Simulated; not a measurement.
System: cubic perovskite KNbO3 (cubic high-temperature phase). Method: r²SCAN+rVV10 (plane waves, PAW).

Excerpt of the program's output:

```
Crystal: 5 atoms, lattice volume = 63.389 Å³
Basis set: ecut = 560 eV, 1935 PW (Γ), exchange–correlation on 96×96×96 points (27 copies of the dense FFT grid, shifted against one another)
Bands: 25, of which v1, the nominal top of the filled ones, is band 20 counted from 1 (19 counted from 0)
Symmetry: 48 space group operations
Space group: Pm-3m (ITA 221), of the structure as read, at distance tolerance 4.0e-5 Å
k-points: 35 of 512
Functional: x = r2scan, c = r2scan + rvv10(b = 11.95, C = 0.0093); τ floored in thin density (d = 2e-4 eV/Å³)
SCF iter   1: F=—  HF=-7814.942018 eV  |F-HF|=—  |Δ(HF+E_count)|=         —  Δρ=1.53e-2  dr2=2.15e-1  dr2_τ=2.58e-1
SCF iter   2: F=—  HF=-7814.958615 eV  |F-HF|=—  |Δ(HF+E_count)|=   1.66e-2  Δρ=7.32e-3  dr2=1.32e-2  dr2_τ=1.19e-2
  ...
SCF iter   7: F=—  HF=-7814.956093 eV  |F-HF|=—  |Δ(HF+E_count)|=   6.53e-7  Δρ=4.84e-6  dr2=1.94e-8  dr2_τ=4.68e-10
SCF iter   8: F=-7814.956093 eV  HF=-7814.956093 eV  |F-HF|=1.27e-11  |Δ(HF+E_count)|=   2.21e-9  Δρ=6.01e-7  dr2=2.66e-10  dr2_τ=2.12e-11
SCF 1 converged in 8 iterations: F = -7814.956093 eV  dr2 = 2.66e-10
SCF converged after 8 iterations
Free energy (F): -7814.956093 eV
Internal energy: -7814.956093 eV  (E = F + TS)
E sigma→0 (E₀):  -7814.956093 eV
Fermi energy:    9.160070 eV
--- Forces (eV/Å), atoms counted from 1 ---
  atom   1  K     -0.00000000     0.00000000    -0.00000000
  atom   2  Nb     0.00000000    -0.00000000    -0.00000000
  atom   3  O      0.00000000    -0.00000000    -0.00000000
  atom   4  O      0.00000000    -0.00000000    -0.00000000
  atom   5  O      0.00000000     0.00000000     0.00000000
--- Stress (GPa, compression-positive) ---
        0.000844       0.000000       0.000000
        0.000000       0.000844      -0.000000
        0.000000      -0.000000       0.000844
  P = ⅓ Tr σ = 0.0008 GPa (0.008 kbar)
```

Question: Write an input file that could have produced this run (the log leaves some choices open).

Answer: This is not unique; one that fits is 
Input:
```yaml
crystal:
  lattice:
    - [3.9872365258, 0.0, 0.0]
    - [0.0, 3.9872365258, 0.0]
    - [0.0, 0.0, 3.9872365258]
  atoms:
    - { symbol: K, position: [0.0, 0.0, 0.0] }
    - { symbol: Nb, position: [0.5, 0.5, 0.5] }
    - { symbol: O, position: [0.5, 0.0, 0.5] }
    - { symbol: O, position: [0.0, 0.5, 0.5] }
    - { symbol: O, position: [0.5, 0.5, 0.0] }
basis:
  ecutwfc: 560
  ecutrho_ratio: 4
  xc_grid: 3
kpoints:
  mp_grid: { grid: [8, 8, 8] }
  band_path:
    path:
      - [0.0, 0.0, 0.0]
      - [0.0, 0.071429, 0.0]
      - [0.0, 0.142857, 0.0]
      - [0.0, 0.214286, 0.0]
      - [0.0, 0.285714, 0.0]
      - [0.0, 0.357143, 0.0]
      - [0.0, 0.428571, 0.0]
      - [0.0, 0.5, 0.0]
      - [0.071429, 0.5, 0.0]
      - [0.142857, 0.5, 0.0]
      - [0.214286, 0.5, 0.0]
      - [0.285714, 0.5, 0.0]
      - [0.357143, 0.5, 0.0]
      - [0.428571, 0.5, 0.0]
      - [0.5, 0.5, 0.0]
      - [0.454545, 0.454545, 0.0]
      - [0.409091, 0.409091, 0.0]
      - [0.363636, 0.363636, 0.0]
      - [0.318182, 0.318182, 0.0]
      - [0.272727, 0.272727, 0.0]
      - [0.227273, 0.227273, 0.0]
      - [0.181818, 0.181818, 0.0]
      - [0.136364, 0.136364, 0.0]
      - [0.090909, 0.090909, 0.0]
      - [0.045455, 0.045455, 0.0]
      - [0.035714, 0.035714, 0.035714]
      - [0.071429, 0.071429, 0.071429]
      - [0.107143, 0.107143, 0.107143]
      - [0.142857, 0.142857, 0.142857]
      - [0.178571, 0.178571, 0.178571]
      - [0.214286, 0.214286, 0.214286]
      - [0.25, 0.25, 0.25]
      - [0.285714, 0.285714, 0.285714]
      - [0.321429, 0.321429, 0.321429]
      - [0.357143, 0.357143, 0.357143]
      - [0.392857, 0.392857, 0.392857]
      - [0.428571, 0.428571, 0.428571]
      - [0.464286, 0.464286, 0.464286]
      - [0.5, 0.5, 0.5]
      - [0.454545, 0.5, 0.454545]
      - [0.409091, 0.5, 0.409091]
      - [0.363636, 0.5, 0.363636]
      - [0.318182, 0.5, 0.318182]
      - [0.272727, 0.5, 0.272727]
      - [0.227273, 0.5, 0.227273]
      - [0.181818, 0.5, 0.181818]
      - [0.136364, 0.5, 0.136364]
      - [0.090909, 0.5, 0.090909]
      - [0.045455, 0.5, 0.045455]
      - [0.5, 0.5, 0.428571]
      - [0.5, 0.5, 0.357143]
      - [0.5, 0.5, 0.285714]
      - [0.5, 0.5, 0.214286]
      - [0.5, 0.5, 0.142857]
      - [0.5, 0.5, 0.071429]
    npoints: 1
hamiltonian:
  xc: r2scan
  dispersion: rvv10
  pseudopotentials: { kind: paw }
scf:
  occupations: { method: fermi_dirac, width: 0.01 }
  convergence: { dr2_threshold: 0.0000000005 }
output:
  forces: true
  stress: true
  eigenvalues: true
  write_bands: true
```

The PAW data were made under PBE.

Note: held by symmetry at 0 K, a high-temperature phase can be a saddle point.
